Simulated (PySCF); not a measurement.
Molecule: Maleimide, C4H3NO2.

Structure with atom numbers: `[O:1]=[C:2]1[CH:3]=[CH:4][C:5](=[O:6])[NH:7]1`. Each H is labelled by its parent atom.

Geometry PBE0-D3(BJ)/def2-SVP throughout; GIAO in PySCF 2.14.0 with density-fitted response routines, gas phase, one conformer, non-relativistic; equivalent atoms averaged; basis pcSseg-2.

For orientation, BP86 gives these absolute shieldings σ: O1/O6 -188.3, C2/C5 2.3, C3/C4 36.8, N7 85.4, H(C3)/H(C4) 24.72, H(N7) 25.11 ppm.

A run gave: O1/O6 -191.2, C2/C5 2.2, C3/C4 36.5, N7 84.7, H(C3)/H(C4) 24.65, H(N7) 25.05 ppm (absolute shieldings σ).

Task: Which functional was used in that run?
A. PBE
B. KT3
C. CAM-B3LYP
D. B3LYP
E. wB97X-D

Result: A. O1/O6 tells them apart best: PBE gives -191.2, wB97X-D gives -165.5, KT3 gives -148.0, CAM-B3LYP gives -166.1, B3LYP gives -178.8 ppm.

Timing: 6 timed runs behind this (inputs of 10 atoms) took 35 to 57 s of wall time each (median 53 s), on one thread (processor not recorded).
